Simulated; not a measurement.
# C2H4ClF: the cost of one run

Computed with an electronic-structure code, Gaussian basis. Level: PBE0-D4, def2-SVP first, then def2-TZVP.

114 further runs of the same task are left out: 114 set aside as unsound or not needed.

## 1. The system as given

The guess: 8 atoms, charge 0, spin multiplicity 1.

Atoms are counted from 1 here; the program's logs count them from 0.

Bond lengths: C2–F3 1.307 Å, C2–H4 1.081 Å, C2–C5 1.405 Å, C5–H6 1.083 Å, C5–H7 1.082 Å, C5–H8 1.204 Å. Angles: F3–C2–H4 113.5°, F3–C2–C5 120.8°, H4–C2–C5 125.7°, C2–C5–H6 115.2°, C2–C5–H7 115.0°, C2–C5–H8 97.5°, H6–C5–H7 115.3°, H6–C5–H8 106.5°, H7–C5–H8 104.5°.

Coordinates:

```xyz
8

Cl   -1.5581   -0.9087    1.3783
C    -0.3441    0.1890   -0.7210
F    -0.4780   -0.7574   -1.6128
H    -1.1120    0.9470   -0.7784
C     0.7372    0.1837    0.1762
H     1.5568   -0.4714   -0.0937
H     1.0267    1.1569    0.5502
H     0.1715   -0.3391    1.1013
```

Distances that are to change: Cl1–H8 1.84 Å, Cl1–C2 2.66 Å, C5–H8 1.20 Å.

## 2. Constrained relaxation of the guess

Input file hold/in.yaml:

```yaml
crystal:
  periodic: [false, false, false]
  atoms:
    - {symbol: Cl, position_ang: [-1.558100, -0.908700, 1.378300]}
    - {symbol: C, position_ang: [-0.344100, 0.189000, -0.721000]}
    - {symbol: F, position_ang: [-0.478000, -0.757400, -1.612800]}
    - {symbol: H, position_ang: [-1.112000, 0.947000, -0.778400]}
    - {symbol: C, position_ang: [0.737200, 0.183700, 0.176200]}
    - {symbol: H, position_ang: [1.556800, -0.471400, -0.093700]}
    - {symbol: H, position_ang: [1.026700, 1.156900, 0.550200]}
    - {symbol: H, position_ang: [0.171500, -0.339100, 1.101300]}
basis:
  gaussian: {orbitals: def2-SVP}
hamiltonian: {xc: pbe0, dispersion: d4}
relax: {f_tol: 0.04, max_steps: 150, escape_saddle: false, constraints: [{distance: [0, 7]}, {distance: [0, 1]}, {distance: [4, 7]}]}
```

Run with:

```sh
$ dft run in.yaml --threads 2 --pin off --events-out ev --progress --plain --max-ram 4352MiB
```

**Question.** How long does this run take on 2 threads of Arm Neoverse V1, shared host?

About 12 s.
